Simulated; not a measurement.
[BH4]- (BH4⁻). Total charge -1; singlet. Geometry relaxed at PBE0-D4/def2-TZVPD.

Cartesian coordinates in Å:
```
B 0.000 0.000 0.000
H 0.352 1.069 0.519
H -1.191 0.076 -0.335
H 0.142 -0.922 0.816
H 0.697 -0.223 -1.000
```

Estimate the harmonic wavenumbers at RKS PBE0-D4/def2-TZVPD (unscaled). Is this a minimum?

1062, 1062, 1062, 1183, 1183, 2266, 2266, 2266, 2272 cm⁻¹. Yes, no mode is imaginary beyond noise. Zero-point energy 87.5 kJ/mol. It took 3.8 s on 4 threads of Arm Neoverse V2 on a shared host.
